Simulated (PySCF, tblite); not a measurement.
# C₄H₄N₂: deprotonation, part 2 of 3

tblite 0.8.0 and PySCF 2.14.0. Atoms count from 0. The steps go on from the part before.

## Step 10: Harmonic vibrations (C₄H₃N₂−): PBE0-D3(BJ)/ma-def2-SVP

The job: settings as JSON, then the geometry in Å.

```
{"job": {"xc": "PBE0", "basis": "ma-def2-SVP", "d3": "d3bj", "grid": 2, "kind": "hessian"}, "charge": -1, "multiplicity": 1}
N     -2.606193     0.356405    -1.026580
C     -1.719191     0.222893    -0.254984
C     -0.694981     0.020616     0.655937
C      0.546647    -0.714528     0.241416
C      1.656939     0.127358    -0.252299
N      2.526207     0.817097    -0.598138
H     -0.621002     0.702515     1.507979
H      0.980065    -1.320036     1.062940
H      0.315051    -1.433040    -0.563990
```

Output:

```text
coarse grid: 8328 points
cycle   1  E = -263.0966096943  dE =  6.326e-01  |g| = 5.763e-01  |ddm| = 4.588e+00
cycle   2  E = -262.8802481965  dE =  2.164e-01  |g| = 1.143e+00  |ddm| = 4.189e+00
cycle   3  E = -263.1794407332  dE = -2.992e-01  |g| = 2.052e-01  |ddm| = 2.677e+00
cycle   4  E = -263.1902644208  dE = -1.082e-02  |g| = 4.404e-02  |ddm| = 5.194e-01
cycle   5  E = -263.1906869480  dE = -4.225e-04  |g| = 1.645e-02  |ddm| = 1.397e-01
cycle   6  E = -263.1907458354  dE = -5.889e-05  |g| = 7.121e-03  |ddm| = 3.357e-02
cycle   7  E = -263.1907568192  dE = -1.098e-05  |g| = 1.870e-03  |ddm| = 1.577e-02
cycle   8  E = -263.1907576003  dE = -7.810e-07  |g| = 4.234e-04  |ddm| = 1.376e-02
final grid: 82936 points
cycle   9  E = -263.2244543691  dE = -1.277e-05  |g| = 4.955e-03  |ddm| = 1.350e-01
cycle  10  E = -263.2244537015  dE =  6.676e-07  |g| = 5.340e-03  |ddm| = 2.513e-02
cycle  11  E = -263.2244612969  dE = -7.595e-06  |g| = 7.637e-04  |ddm| = 1.195e-02
cycle  12  E = -263.2244614217  dE = -1.248e-07  |g| = 2.642e-04  |ddm| = 1.370e-03
cycle  13  E = -263.2244614362  dE = -1.448e-08  |g| = 7.485e-05  |ddm| = 4.368e-04
cycle  14  E = -263.2244614375  dE = -1.257e-09  |g| = 2.205e-05  |ddm| = 2.550e-04
cycle  15  E = -263.2244614376  dE = -8.021e-11  |g| = 1.573e-05  |ddm| = 1.724e-04
cycle  16  E = -263.2244614376  dE = -5.679e-11  |g| = 2.615e-06  |ddm| = 6.143e-05
converged SCF energy = -263.2244614376

mode    cm-1
  1      51.9
  2     196.2
  3     220.8
  4     336.7
  5     382.1
  6     533.3
  7     564.4
  8     615.1
  9     855.7
 10     896.3
 11    1020.5
 12    1151.1
 13    1212.9
 14    1278.7
 15    1385.3
 16    1394.8
 17    2214.1
 18    2339.4
 19    2983.1
 20    3084.7
 21    3191.9
ZPE 154.970  H(298)-E 173.760  G(298)-E 76.715 kJ/mol  S 325.49 J/(mol K)
```

It took 4.3 min on 1 thread of Arm Neoverse V1, shared host; peak memory 1.9 GiB.

Zero-point energy 154.97 kJ/mol (xTB gave 150.37).

## Step 11: Single point (C4H3N2−): PBE0-D3(BJ)/ma-def2-TZVP

Geometry: PBE0-D3(BJ)/ma-def2-SVP.

Settings changed since step 10:

```diff
@@ -1,2 +1,2 @@
-{"job": {"xc": "PBE0", "basis": "ma-def2-SVP", "d3": "d3bj", "grid": 2, "kind": "hessian"}, "charge": -1, "multiplicity": 1}
+{"job": {"kind": "sp", "xc": "PBE0", "basis": "ma-def2-TZVP", "d3": "d3bj", "grid": 2}, "charge": -1, "multiplicity": 1}
 N     -2.606193     0.356405    -1.026580
```

Output:

```text
coarse grid: 8328 points
cycle   1  E = -263.4169810591  dE =  6.704e-01  |g| = 6.137e-01  |ddm| = 2.811e+00
cycle   2  E = -263.1947986093  dE =  2.222e-01  |g| = 1.184e+00  |ddm| = 6.134e+00
cycle   3  E = -263.5070211867  dE = -3.122e-01  |g| = 2.262e-01  |ddm| = 3.278e+00
cycle   4  E = -263.5192121021  dE = -1.219e-02  |g| = 5.769e-02  |ddm| = 1.527e+00
cycle   5  E = -263.5199354045  dE = -7.233e-04  |g| = 1.899e-02  |ddm| = 1.194e-01
cycle   6  E = -263.5200089229  dE = -7.352e-05  |g| = 7.832e-03  |ddm| = 4.749e-02
cycle   7  E = -263.5200213277  dE = -1.240e-05  |g| = 2.306e-03  |ddm| = 1.418e-02
cycle   8  E = -263.5200224441  dE = -1.116e-06  |g| = 5.415e-04  |ddm| = 9.965e-03
final grid: 82936 points
cycle   9  E = -263.5077996608  dE = -3.379e-05  |g| = 5.509e-03  |ddm| = 2.767e-01
cycle  10  E = -263.5077990050  dE =  6.558e-07  |g| = 5.620e-03  |ddm| = 5.832e-02
cycle  11  E = -263.5078069274  dE = -7.922e-06  |g| = 8.867e-04  |ddm| = 3.244e-02
cycle  12  E = -263.5078070645  dE = -1.371e-07  |g| = 4.757e-04  |ddm| = 2.182e-03
cycle  13  E = -263.5078071100  dE = -4.549e-08  |g| = 1.443e-04  |ddm| = 8.434e-04
cycle  14  E = -263.5078071144  dE = -4.361e-09  |g| = 3.588e-05  |ddm| = 4.091e-04
converged SCF energy = -263.5078071144
```

Wall time 9.8 s (1 thread of Arm Neoverse V1, shared host); peak memory 0.67 GiB.

## Step 12: Single point (C₄H₄N₂): PBE0-D3(BJ)/ma-def2-TZVP in methanol

Geometry: PBE0-D3(BJ)/ma-def2-SVP.

The job: settings as JSON, then the geometry in Å.

```
{"job": {"kind": "sp", "xc": "PBE0", "basis": "ma-def2-TZVP", "d3": "d3bj", "grid": 2, "solvent": "methanol"}, "charge": 0, "multiplicity": 1}
N     -2.944170    -0.388399    -0.193109
C     -1.874863     0.045326    -0.113625
C     -0.517786     0.566806    -0.014967
C      0.521885    -0.564605     0.006500
C      1.879079    -0.043272     0.104148
N      2.948631     0.390081     0.182344
H     -0.335472     1.240060    -0.866934
H     -0.439971     1.177797     0.897714
H      0.339932    -1.237531     0.858802
H      0.443618    -1.175937    -0.905919
```

Output:

```text
final grid: 88304 points
cycle   1  E = -264.1034747962  dE =  5.590e-04  |g| = 1.400e-01  |ddm| = 3.712e-01
cycle   2  E = -264.0865779399  dE =  1.690e-02  |g| = 3.144e-01  |ddm| = 3.280e-01
cycle   3  E = -264.1076992066  dE = -2.112e-02  |g| = 2.349e-03  |ddm| = 2.099e-01
cycle   4  E = -264.1077008844  dE = -1.678e-06  |g| = 9.667e-04  |ddm| = 9.939e-03
cycle   5  E = -264.1077011085  dE = -2.241e-07  |g| = 3.167e-04  |ddm| = 2.982e-03
cycle   6  E = -264.1077011318  dE = -2.327e-08  |g| = 5.057e-05  |ddm| = 4.014e-04
cycle   7  E = -264.1077011324  dE = -5.593e-10  |g| = 1.461e-05  |ddm| = 1.240e-04
converged SCF energy = -264.1077011324
```

Wall time 9.9 s (1 thread of Arm Neoverse V1, shared host); peak memory 0.69 GiB.

## Step 13: Single point (C4H3N2−): PBE0-D3(BJ)/ma-def2-TZVP in methanol

Geometry: PBE0-D3(BJ)/ma-def2-SVP.

The job: settings as JSON, then the geometry in Å.

```
{"job": {"kind": "sp", "xc": "PBE0", "basis": "ma-def2-TZVP", "d3": "d3bj", "grid": 2, "solvent": "methanol"}, "charge": -1, "multiplicity": 1}
N     -2.606193     0.356405    -1.026580
C     -1.719191     0.222893    -0.254984
C     -0.694981     0.020616     0.655937
C      0.546647    -0.714528     0.241416
C      1.656939     0.127358    -0.252299
N      2.526207     0.817097    -0.598138
H     -0.621002     0.702515     1.507979
H      0.980065    -1.320036     1.062940
H      0.315051    -1.433040    -0.563990
```

Output:

```text
final grid: 82936 points
cycle   1  E = -263.5961175779  dE = -2.098e-03  |g| = 7.832e-02  |ddm| = 1.319e+00
cycle   2  E = -263.5917408301  dE =  4.377e-03  |g| = 1.631e-01  |ddm| = 4.464e-01
cycle   3  E = -263.5975073711  dE = -5.767e-03  |g| = 1.285e-02  |ddm| = 2.060e-01
cycle   4  E = -263.5975493804  dE = -4.201e-05  |g| = 2.635e-03  |ddm| = 6.458e-02
cycle   5  E = -263.5975509948  dE = -1.614e-06  |g| = 1.669e-03  |ddm| = 1.623e-02
cycle   6  E = -263.5975514953  dE = -5.005e-07  |g| = 7.816e-04  |ddm| = 2.753e-03
cycle   7  E = -263.5975516295  dE = -1.342e-07  |g| = 1.057e-04  |ddm| = 1.743e-03
cycle   8  E = -263.5975516327  dE = -3.153e-09  |g| = 3.209e-05  |ddm| = 3.011e-04
converged SCF energy = -263.5975516327
```

It took 10 s on 1 thread of Arm Neoverse V1, shared host; peak memory 0.74 GiB.

## Step 14: Deprotonation: PBE0-D3(BJ)/ma-def2-TZVP

This step combines the energies above: geometries from PBE0-D3(BJ)/ma-def2-SVP, zero-point and thermal terms from PBE0-D3(BJ)/ma-def2-SVP.

The job: settings as JSON, then the geometry in Å.

```
{"job": {"kind": "ac", "geom": {"xc": "PBE0", "basis": "ma-def2-SVP", "d3": "d3bj", "grid": 1}, "hess": 1, "level": {"xc": "PBE0", "basis": "ma-def2-TZVP", "d3": "d3bj", "solvents": ["methanol"]}}, "charge": 0, "multiplicity": 1}
N     -2.944170    -0.388399    -0.193109
C     -1.874863     0.045326    -0.113625
C     -0.517786     0.566806    -0.014967
C      0.521885    -0.564605     0.006500
C      1.879079    -0.043272     0.104148
N      2.948631     0.390081     0.182344
H     -0.335472     1.240060    -0.866934
H     -0.439971     1.177797     0.897714
H      0.339932    -1.237531     0.858802
H      0.443618    -1.175937    -0.905919
```

Output (the driver's rows laid out field by field):

```text
deprotonation site by site, PBE0-D3(BJ)/ma-def2-TZVP // PBE0-D3(BJ)/ma-def2-SVP

row 1
  formula                 C4H3N2
  charge                  -1
  multiplicity            1
  smiles                  N#CCC=C=[N-]
  kept                    yes
  pieces                  1
  point_group             C1
  atom                    2
  element                 C
  electronic              1525.39
  enthalpy                1492.88
  free_energy             1458.07
  solution                methanol 1272.08
  share_gas               1.0
  share_solution          methanol 1.0
```

It took 11 min on 1 thread of Arm Neoverse V1, shared host; peak memory 0.74 GiB.

Energy needed to remove a proton (kJ/mol, gas phase, 298 K for the thermal columns):

```csv
site,product,electronic,enthalpy,free energy
C2,N#CCC=C=[N-],1525.4,1492.9,1458.1
```

Free energies in a continuum (kJ/mol, same sign; the bare proton is left unsolvated, so these are no solution acidities or basicities): methanol: C2 1272.1.

## Step 15: Single point (C4H4N2): M06-2X/ma-def2-TZVP

Geometry: PBE0-D3(BJ)/ma-def2-SVP.

Settings changed since step 14:

```diff
@@ -1,2 +1,2 @@
-{"job": {"kind": "ac", "geom": {"xc": "PBE0", "basis": "ma-def2-SVP", "d3": "d3bj", "grid": 1}, "hess": 1, "level": {"xc": "PBE0", "basis": "ma-def2-TZVP", "d3": "d3bj", "solvents": ["methanol"]}}, "charge": 0, "multiplicity": 1}
+{"job": {"kind": "sp", "xc": "M06-2X", "basis": "ma-def2-TZVP", "grid": 3}, "charge": 0, "multiplicity": 1}
 N     -2.944170    -0.388399    -0.193109
```

Output:

```text
coarse grid: 40848 points
cycle   1  E = -264.1903839900  dE =  9.120e-01  |g| = 6.149e-01  |ddm| = 2.980e+00
cycle   2  E = -263.9799221311  dE =  2.105e-01  |g| = 1.207e+00  |ddm| = 1.534e+00
cycle   3  E = -264.2937902009  dE = -3.139e-01  |g| = 4.400e-02  |ddm| = 8.556e-01
cycle   4  E = -264.2943918710  dE = -6.017e-04  |g| = 7.724e-03  |ddm| = 1.696e-01
cycle   5  E = -264.2944104977  dE = -1.863e-05  |g| = 3.813e-03  |ddm| = 2.520e-02
cycle   6  E = -264.2944138033  dE = -3.306e-06  |g| = 1.137e-03  |ddm| = 8.680e-03
final grid: 123512 points
cycle   7  E = -264.2953027394  dE = -7.783e-06  |g| = 2.470e-03  |ddm| = 3.192e-02
cycle   8  E = -264.2953013560  dE =  1.383e-06  |g| = 3.696e-03  |ddm| = 4.874e-03
cycle   9  E = -264.2953040130  dE = -2.657e-06  |g| = 5.959e-04  |ddm| = 2.483e-03
cycle  10  E = -264.2953040913  dE = -7.823e-08  |g| = 1.343e-04  |ddm| = 5.469e-04
cycle  11  E = -264.2953040961  dE = -4.789e-09  |g| = 8.298e-06  |ddm| = 3.015e-04
converged SCF energy = -264.2953040961
```

Wall time 25 s (1 thread of Arm Neoverse V1, shared host); peak memory 0.67 GiB.

## Step 16: Single point (C4H3N2−): M06-2X/ma-def2-TZVP

Geometry: PBE0-D3(BJ)/ma-def2-SVP.

The job: settings as JSON, then the geometry in Å.

```
{"job": {"kind": "sp", "xc": "M06-2X", "basis": "ma-def2-TZVP", "grid": 3}, "charge": -1, "multiplicity": 1}
N     -2.606193     0.356405    -1.026580
C     -1.719191     0.222893    -0.254984
C     -0.694981     0.020616     0.655937
C      0.546647    -0.714528     0.241416
C      1.656939     0.127358    -0.252299
N      2.526207     0.817097    -0.598138
H     -0.621002     0.702515     1.507979
H      0.980065    -1.320036     1.062940
H      0.315051    -1.433040    -0.563990
```

Output:

```text
coarse grid: 38376 points
cycle   1  E = -263.6135650059  dE =  8.095e-01  |g| = 6.029e-01  |ddm| = 2.892e+00
cycle   2  E = -263.4936060927  dE =  1.200e-01  |g| = 1.012e+00  |ddm| = 2.520e+00
cycle   3  E = -263.7114079270  dE = -2.178e-01  |g| = 1.191e-01  |ddm| = 9.642e-01
cycle   4  E = -263.7145274573  dE = -3.120e-03  |g| = 5.505e-02  |ddm| = 6.977e-01
cycle   5  E = -263.7152618916  dE = -7.344e-04  |g| = 9.264e-03  |ddm| = 1.649e-01
cycle   6  E = -263.7152802722  dE = -1.838e-05  |g| = 5.159e-03  |ddm| = 1.972e-02
cycle   7  E = -263.7152856787  dE = -5.407e-06  |g| = 2.523e-03  |ddm| = 1.329e-02
final grid: 113704 points
cycle   8  E = -263.7159517424  dE = -4.686e-06  |g| = 4.677e-03  |ddm| = 5.729e-02
cycle   9  E = -263.7159428837  dE =  8.859e-06  |g| = 8.118e-03  |ddm| = 1.312e-02
cycle  10  E = -263.7159563304  dE = -1.345e-05  |g| = 3.440e-04  |ddm| = 6.793e-03
cycle  11  E = -263.7159563583  dE = -2.794e-08  |g| = 1.201e-04  |ddm| = 2.620e-03
cycle  12  E = -263.7159563632  dE = -4.808e-09  |g| = 7.079e-05  |ddm| = 1.074e-03
converged SCF energy = -263.7159563632
```

Wall time 24 s (1 thread of Arm Neoverse V1, shared host); peak memory 0.68 GiB.

## Step 17: Deprotonation: M06-2X/ma-def2-TZVP

This step combines the energies above: geometries from PBE0-D3(BJ)/ma-def2-SVP, zero-point and thermal terms from PBE0-D3(BJ)/ma-def2-SVP.

The job: settings as JSON, then the geometry in Å.

```
{"job": {"kind": "ac", "geom": {"xc": "PBE0", "basis": "ma-def2-SVP", "d3": "d3bj", "grid": 1}, "hess": 1, "level": {"xc": "M06-2X", "basis": "ma-def2-TZVP", "grid": 3}}, "charge": 0, "multiplicity": 1}
N     -2.944170    -0.388399    -0.193109
C     -1.874863     0.045326    -0.113625
C     -0.517786     0.566806    -0.014967
C      0.521885    -0.564605     0.006500
C      1.879079    -0.043272     0.104148
N      2.948631     0.390081     0.182344
H     -0.335472     1.240060    -0.866934
H     -0.439971     1.177797     0.897714
H      0.339932    -1.237531     0.858802
H      0.443618    -1.175937    -0.905919
```

Output (the driver's rows laid out field by field):

```text
deprotonation site by site, M06-2X/ma-def2-TZVP // PBE0-D3(BJ)/ma-def2-SVP

row 1
  formula                 C4H3N2
  charge                  -1
  multiplicity            1
  smiles                  N#CCC=C=[N-]
  kept                    yes
  pieces                  1
  point_group             C1
  atom                    2
  element                 C
  electronic              1521.08
  enthalpy                1488.57
  free_energy             1453.76
  share_gas               1.0
```

Run time: 49 s. Hardware: 1 thread of Arm Neoverse V1, shared host; peak memory 0.68 GiB.

Energy needed to remove a proton (kJ/mol, gas phase, 298 K for the thermal columns):

```csv
site,product,electronic,enthalpy,free energy
C2,N#CCC=C=[N-],1521.1,1488.6,1453.8
```

## Step 18: Single point (C4H4N2): PBE0-D3(BJ)/def2-SVP

Geometry: PBE0-D3(BJ)/ma-def2-SVP.

Settings changed since step 17:

```diff
@@ -1,2 +1,2 @@
-{"job": {"kind": "ac", "geom": {"xc": "PBE0", "basis": "ma-def2-SVP", "d3": "d3bj", "grid": 1}, "hess": 1, "level": {"xc": "M06-2X", "basis": "ma-def2-TZVP", "grid": 3}}, "charge": 0, "multiplicity": 1}
+{"job": {"kind": "sp", "xc": "PBE0", "basis": "def2-SVP", "d3": "d3bj", "grid": 2}, "charge": 0, "multiplicity": 1}
 N     -2.944170    -0.388399    -0.193109
```

Output:

```text
coarse grid: 8952 points
cycle   1  E = -263.6783802631  dE =  6.981e-01  |g| = 5.650e-01  |ddm| = 3.622e+00
cycle   2  E = -263.3182277066  dE =  3.602e-01  |g| = 1.380e+00  |ddm| = 1.745e+00
cycle   3  E = -263.7606794003  dE = -4.425e-01  |g| = 5.270e-02  |ddm| = 1.207e+00
cycle   4  E = -263.7612582999  dE = -5.789e-04  |g| = 2.619e-02  |ddm| = 1.028e-01
cycle   5  E = -263.7614313385  dE = -1.730e-04  |g| = 5.274e-03  |ddm| = 3.015e-02
cycle   6  E = -263.7614379743  dE = -6.636e-06  |g| = 9.522e-04  |ddm| = 6.201e-03
final grid: 88304 points
cycle   7  E = -263.7944797242  dE = -1.729e-05  |g| = 5.222e-03  |ddm| = 2.659e-02
cycle   8  E = -263.7944794468  dE =  2.774e-07  |g| = 5.405e-03  |ddm| = 1.060e-02
cycle   9  E = -263.7944865993  dE = -7.152e-06  |g| = 1.245e-03  |ddm| = 5.256e-03
cycle  10  E = -263.7944869238  dE = -3.245e-07  |g| = 3.583e-04  |ddm| = 1.227e-03
cycle  11  E = -263.7944869522  dE = -2.843e-08  |g| = 3.175e-05  |ddm| = 2.896e-04
cycle  12  E = -263.7944869525  dE = -2.551e-10  |g| = 5.990e-06  |ddm| = 4.926e-05
converged SCF energy = -263.7944869525
```

It took 3 s on 1 thread of Arm Neoverse V1, shared host.

[end of part 2 of 3]
